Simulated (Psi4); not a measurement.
**B3LYP/6-31G(d) (Cartesian functions) run of C3H8O2 (2-methoxyethanol)**

What is the vertical ionisation energy of C3H8O2 (2-methoxyethanol) at B3LYP/6-31G* (Cartesian functions)? 

The results are computed with Psi4 1.11.

**1. The molecule**

C3H8O2: 13 atoms, total charge 0, spin state singlet. SMILES: `COCCO`. Geometry: relaxed at PBE0-D4/def2-TZVP. This is a higher conformer, about 14 kJ/mol above the lowest found by a separate search.

Bond lengths: C1–O2 1.400 Å, O2–C3 1.400 Å, C3–C4 1.514 Å, C4–O5 1.410 Å, C1–H6 1.090 Å, C1–H7 1.099 Å, C1–H8 1.099 Å, C3–H9 1.104 Å, C3–H10 1.100 Å, C4–H11 1.097 Å, C4–H12 1.092 Å, O5–H13 0.960 Å. Some angles: C1–O2–C3 112.6°, O2–C3–C4 108.4°, C3–C4–O5 111.7°, O2–C1–H6 107.6°, O2–C1–H7 111.5°, O2–C1–H8 111.5°, O2–C3–H9 110.5°, O2–C3–H10 111.2°, C4–C3–H9 109.9°, C4–C3–H10 109.6°.

**2. The energy at B3LYP/6-31G(d) (Cartesian functions)**

The input, job.in:

```
memory 1.6 GB

molecule {
  0 1
  C
  O 1 R2
  C 2 R3 1 A3
  C 3 R4 2 A4 1 D4
  O 4 R5 3 A5 2 D5
  H 1 R6 2 A6 3 D6
  H 1 R7 6 A7 2 D7
  H 1 R8 6 A8 7 D8
  H 3 R9 2 A9 1 D9
  H 3 R10 9 A10 2 D10
  H 4 R11 5 A11 3 D11
  H 4 R12 11 A12 5 D12
  H 5 R13 4 A13 12 D13

  R2 = 1.400049
  R3 = 1.399954
  A3 = 112.63622
  R4 = 1.514217
  A4 = 108.44313
  D4 = -178.87263
  R5 = 1.409746
  A5 = 111.71707
  D5 = 179.50593
  R6 = 1.090147
  A6 = 107.64501
  D6 = 179.99089
  R7 = 1.099145
  A7 = 108.89326
  D7 = -120.99985
  R8 = 1.098808
  A8 = 108.93615
  D8 = -117.92776
  R9 = 1.104171
  A9 = 110.4672
  D9 = 60.63253
  R10 = 1.100425
  A10 = 107.23892
  D10 = 121.27022
  R11 = 1.097424
  A11 = 112.00258
  D11 = -123.14396
  R12 = 1.091579
  A12 = 107.50637
  D12 = 116.77974
  R13 = 0.960426
  A13 = 108.54083
  D13 = -172.64771
  units angstrom
  symmetry c1
  no_reorient
  no_com
}

set basis 6-31G*
set puream false
set e_convergence 1e-09
set d_convergence 1e-08
set scf_type pk
set dft_radial_points 99
set dft_spherical_points 590

E, wfn = energy('b3lyp', return_wfn=True)
print_variables()
```

Launch:

```console
$ psi4 job.in job.out -n 1
```

job.out:

```text
[...]
  Running in c1 symmetry.
[...]
  Nuclear repulsion =  189.566264276622292
[...]
  Multiplicity = 1
[...]
  Nalpha       = 21
  Nbeta        = 21
[...]
    Number of basis functions: 91
[...]
   @RKS iter   1:  -269.25061747453606   -3.29474e-01   8.73312e-03 ADIIS/DIIS
[...]
   @RKS iter  11:  -269.54573762690211   -3.29692e-12   5.51465e-09 DIIS
[...]
    Orbital Energies [Eh]
    ---------------------
    Doubly Occupied:
       1A    -19.150012     2A    -19.144573     3A    -10.227913
       4A    -10.227516     5A    -10.226043     6A     -1.042562
       7A     -1.021027     8A     -0.754222     9A     -0.670009
      10A     -0.614845    11A     -0.517734    12A     -0.491560
      13A     -0.479056    14A     -0.452676    15A     -0.427071
      16A     -0.397205    17A     -0.378834    18A     -0.328552
      19A     -0.320111    20A     -0.269602    21A     -0.257694
[...]
  @RKS Final Energy:  -269.54573762690211
   => Energetics <=
    Nuclear Repulsion Energy =            189.5662642766222916
    One-Electron Energy =                -742.2180855586541384
    Two-Electron Energy =                 312.6285140192487688
    DFT Exchange-Correlation Energy =     -29.5224303641190140
    Empirical Dispersion Energy =           0.0000000000000000
    VV10 Nonlocal Energy =                  0.0000000000000000
    Total Energy =                       -269.5457376269021097
[...]
 Multipole Moments:
 ------------------------------------------------------------------------------------
     Multipole            Electronic (a.u.)      Nuclear  (a.u.)        Total (a.u.)
 ------------------------------------------------------------------------------------
 L = 1.  Multiply by 2.5417464519 to convert [e a0] to [Debye]
 Dipole X            :         -0.1994616            0.6920822            0.4926207
 Dipole Y            :         -0.4168130            0.2562813           -0.1605316
 Dipole Z            :          3.0475649           -3.6533698           -0.6058049
 Magnitude           :                                                    0.7971481
[...]
```

It took 26 s on 1 thread of Intel Xeon Platinum 8488C (Sapphire Rapids), shared host; peak memory 0.9 GiB.

**3. The doublet cation**

The input, c3h8o2.json:

```json
{
 "schema_name": "qcschema_input",
 "schema_version": 1,
 "molecule": {
  "schema_name": "qcschema_molecule",
  "schema_version": 2,
  "symbols": ["C", "O", "C", "C", "O", "H", "H", "H", "H", "H", "H", "H", "H"],
  "geometry": [2.83496713, 2.11951682, 1.83454612, 0.30670255, 1.60267673, 1.25099869, 0.04535343, -0.39438584, -0.46430571, -2.73991391, -0.76326038, -1.00665711, -3.15244112, -2.73953596, -2.7448272, 2.85953357, 3.68742259, 3.17058249, 3.7652793, 0.47923455, 2.70533192, 3.9123, 2.65846671, 0.14324124, 0.8528334, -2.14748477, 0.3284344, 1.05597896, 0.00264562, -2.23781368, -3.75412992, -1.07185266, 0.77573257, -3.50487504, 0.9480756, -1.86761633, -2.69815096, -4.30838659, -1.9534099],
  "molecular_charge": 1,
  "molecular_multiplicity": 2,
  "fix_symmetry": "c1",
  "fix_com": true,
  "fix_orientation": true
 },
 "driver": "energy",
 "model": {
  "method": "b3lyp",
  "basis": "6-31G*"
 },
 "keywords": {
  "reference": "uks",
  "puream": false,
  "e_convergence": 1e-09,
  "d_convergence": 1e-08,
  "scf_type": "pk",
  "dft_radial_points": 99,
  "dft_spherical_points": 590,
  "maxiter": 200,
  "scf_properties": ["LOWDIN_CHARGES", "DIPOLE", "MAYER_INDICES"]
 }
}
```

Launch:

```console
$ psi4 --qcschema c3h8o2.json -n 1 --memory 1600MB
```

stdout:

```text
[...]
  Running in c1 symmetry.
[...]
  Nuclear repulsion =  189.566255744903600
[...]
  Multiplicity = 2
[...]
  Nalpha       = 21
  Nbeta        = 20
[...]
    Number of basis functions: 91
[...]
   @UKS iter   1:  -268.98339809027692   -6.22546e-02   7.42054e-03 ADIIS/DIIS
[...]
   @UKS iter  22:  -269.19348224471861   -3.69482e-12   4.72949e-09 DIIS
[...]
   @S^2 Observed:                7.534161170E-01
[...]
    Orbital Energies [Eh]
    ---------------------
    Alpha Occupied:
       1A    -19.477054     2A    -19.402211     3A    -10.478601
       4A    -10.449559     5A    -10.448955     6A     -1.339899
       7A     -1.267305     8A     -1.002257     9A     -0.904360
      10A     -0.855598    11A     -0.761276    12A     -0.747705
      13A     -0.734634    14A     -0.697812    15A     -0.659266
      16A     -0.630318    17A     -0.615778    18A     -0.581009
      19A     -0.557506    20A     -0.545311    21A     -0.521681
    Alpha Virtual:
      22A     -0.140966    23A     -0.119288    24A     -0.069011
      25A     -0.058559    26A     -0.046579    27A     -0.032912
[...]
  @UKS Final Energy:  -269.19348224471861
   => Energetics <=
    Nuclear Repulsion Energy =            189.5662557449036001
    One-Electron Energy =                -731.9702197844503644
    Two-Electron Energy =                 302.4131651752883272
    DFT Exchange-Correlation Energy =     -29.2026833804601829
    Empirical Dispersion Energy =           0.0000000000000000
    VV10 Nonlocal Energy =                  0.0000000000000000
    Total Energy =                       -269.1934822447186093
[...]
 Multipole Moments:
 ------------------------------------------------------------------------------------
     Multipole            Electronic (a.u.)      Nuclear  (a.u.)        Total (a.u.)
 ------------------------------------------------------------------------------------
 L = 1.  Multiply by 2.5417464519 to convert [e a0] to [Debye]
 Dipole X            :         19.9600993          -19.4346994            0.5253999
 Dipole Y            :          2.7231127           -3.0755292           -0.3524165
 Dipole Z            :          9.0432754           -8.7046456            0.3386298
 Magnitude           :                                                    0.7175741
[...]
```

The result, in JSON:

```text
{
 "driver": "energy",
 "model": {
  "method": "b3lyp",
  "basis": "6-31G*"
 },
 "success": true,
 "return_result": -269.1934822447186,
 "properties": {
  "calcinfo_nbasis": 91,
  "calcinfo_nmo": 91,
  "calcinfo_nalpha": 21,
  "calcinfo_nbeta": 20,
  "calcinfo_natom": 13,
  "nuclear_repulsion_energy": 189.5662557449036,
  "return_energy": -269.1934822447186,
  "scf_one_electron_energy": -731.9702197844504,
  "scf_two_electron_energy": 302.4131651752883,
  "scf_xc_energy": -29.202683380460183,
  "scf_dipole_moment": [0.5253999245986662, -0.35241648601635944, 0.3386298420322138],
  "scf_total_energy": -269.1934822447186,
  "scf_iterations": 22
 }
}
```

Wall time 66 s (1 thread of Intel Xeon Platinum 8488C (Sapphire Rapids), shared host); peak memory 0.9 GiB.

**4. What came out**

Level: B3LYP/6-31G* (Cartesian functions).

| quantity | value |
| --- | --- |
| singlet C3H8O2: total energy | -269.54574 Eh |
| singlet C3H8O2: dipole moment | 2.03 D |
| singlet C3H8O2: HOMO energy | -7.01 eV |
| singlet C3H8O2: LUMO energy | 1.90 eV |
| singlet C3H8O2: HOMO–LUMO gap | 8.91 eV |
| doublet cation: total energy | -269.19348 Eh |
| doublet cation: HOMO energy (highest over α and β) | -12.96 eV |
| doublet cation: LUMO energy (lowest over α and β) | -12.03 eV |
| doublet cation: ⟨S²⟩ | 0.753 |
| vertical ionisation energy (to the doublet cation) | 9.585 eV |

In words: The vertical ionisation energy comes to 9.59 eV (221 kcal/mol). The negative HOMO energy of the first species, 7.01 eV, lies 2.57 eV below that difference.
